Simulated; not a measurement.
Input for the program: R-B97M-V/def2-TZVPPD on C2H2 (SMILES C#C). Files ending in .json are basis or fitting sets from the Basis Set Exchange.

Input:
```yaml
crystal:
  periodic: [false, false, false]
  atoms:
    - {symbol: C, position_ang: [0.02561728, 0.01260885, 3.34210437]}
    - {symbol: C, position_ang: [0.04093513, 0.02087484, 4.53947933]}
    - {symbol: H, position_ang: [0.01305000, 0.00393898, 2.27684715]}
    - {symbol: H, position_ang: [0.05352160, 0.02957627, 5.60192430]}
basis:
  gaussian:
    orbitals: def2-TZVPPD.json
hamiltonian:
  xc: {name: B97M-V}
scf: {lower_state_search: off}
```

The log:

```
WARN dft: RAYON_NUM_THREADS=1 ignored (pool sized by the plan → 1); use --threads N
Functional definition: B97M-V
these checks for a lower state are left out or cut short: stability, starts, cluster_reference, orbital_swaps, neighbouring_geometries, increment
integrals: 0.02 GiB planned
466 factors; their error is unknown
mean field: 0.26 GiB planned
mean field evaluation 1: about -2100.3129 eV, gradient 4.4e1 eV
mean field evaluation 2: about -2098.0687 eV, gradient 5.1e1 eV
mean field evaluation 4: about -2105.0784 eV, gradient 6.5e-1 eV
mean field evaluation 8: about -2105.0639 eV, gradient 2.1e-2 eV
mean field evaluation 16: about -2105.0639 eV, gradient 4.2e-7 eV
mean field -2105.06393655 eV, -77.3596728047 hartree, gradient 4.4e-7 eV, S^2 0.000000; 0 other end points of the search recorded, 0 dependent functions left out
reference -2105.06397626 eV, -77.3596742639 hartree; 7, 7 occupied and 101, 101 virtual orbitals, 466 factors
Total energy: -2105.06397626 eV, -77.3596742639 hartree
Checks for a lower state left out: stability, starts, cluster_reference, orbital_swaps, neighbouring_geometries, increment
```

The calculation finished and met its thresholds.

Cost: around 1.3 core-seconds (rough).
